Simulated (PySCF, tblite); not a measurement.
Isomers of C5H7F. Calculated harmonic vibrations of the isolated species, GFN2-xTB (tblite), most abundant isotopes, no scaling. This tight-binding method is rough: wavenumbers can miss measured ones by several per cent, in bad cases by 10 to 20. One conformer each.

Electronic energies: PBE0/pcSseg-1 single points on the GFN2-xTB geometries (PySCF, gas phase).

```
            SMILES  electronic energy, lowest = 0 (kcal/mol)
      C=C(C)/C=C\F                                      16.1
    CC1=C[C@]1(C)F                                      34.3
         FC1=CCCC1                                       0.0
C[C@@H]1C=C[C@H]1F                                      24.1
```

**Question.** How do GFN2-xTB zero-point energies change the relative energies?

**Answer.** 
```json
{"SMILES": "FC1=CCCC1", "ZPE (kcal/mol)": "67.1", "of it from modes above 1550 cm⁻¹": "32.6", "electronic (kcal/mol)": "0.0", "with ZPE, lowest = 0 (kcal/mol)": "0.0", "lowest mode (cm⁻¹)": "100", "rings": "1"}
{"SMILES": "C=C(C)/C=C\\F", "ZPE (kcal/mol)": "65.0", "of it from modes above 1550 cm⁻¹": "35.5", "electronic (kcal/mol)": "16.1", "with ZPE, lowest = 0 (kcal/mol)": "13.9", "lowest mode (cm⁻¹)": "64", "rings": "0"}
{"SMILES": "C[C@@H]1C=C[C@H]1F", "ZPE (kcal/mol)": "65.9", "of it from modes above 1550 cm⁻¹": "32.8", "electronic (kcal/mol)": "24.1", "with ZPE, lowest = 0 (kcal/mol)": "22.9", "lowest mode (cm⁻¹)": "155", "rings": "1"}
{"SMILES": "CC1=C[C@]1(C)F", "ZPE (kcal/mol)": "64.3", "of it from modes above 1550 cm⁻¹": "33.2", "electronic (kcal/mol)": "34.3", "with ZPE, lowest = 0 (kcal/mol)": "31.4", "lowest mode (cm⁻¹)": "88", "rings": "1"}
```

The zero-point energies span 2.8 kcal/mol, from `CC1=C[C@]1(C)F` to `FC1=CCCC1`. The order is unchanged.

**Question.** And how do the electronic energies of GFN2-xTB itself compare?

**Answer.** `FC1=CCCC1` 0.0; `C=C(C)/C=C\F` 25.1; `C[C@@H]1C=C[C@H]1F` 25.1; `CC1=C[C@]1(C)F` 41.6 kcal/mol, lowest = 0. Against the energies above, taken from the same isomer `FC1=CCCC1`, the largest difference is 9.0 kcal/mol.

**Question.** What do entropy and thermal enthalpy add at 298.15 K and 1 bar (rigid rotor, harmonic oscillator, one conformer each)?

**Answer.** 
```csv
SMILES,point group,symmetry number,S (cal/(mol K)),H − H(0) (kcal/mol),ZPE + H − H(0) − TS (kcal/mol)
FC1=CCCC1,C1,1,74.9,4.06,48.9
C=C(C)/C=C\F,Cs,1,80.4,4.81,45.8
C[C@@H]1C=C[C@H]1F,C1,1,76.5,4.35,47.5
CC1=C[C@]1(C)F,C1,1,81.9,5.08,44.9
```

Wall time of the runs with 13 atoms in the input, where recorded: PBE0/pcSseg-1 NMR shielding in PySCF (4 runs), 12 to 42 s each. They ran on one thread of Arm Neoverse N1 or Intel Xeon at 2.5 GHz (where recorded). The times give a sense of scale. Some hosts were shared, so the times are rough.
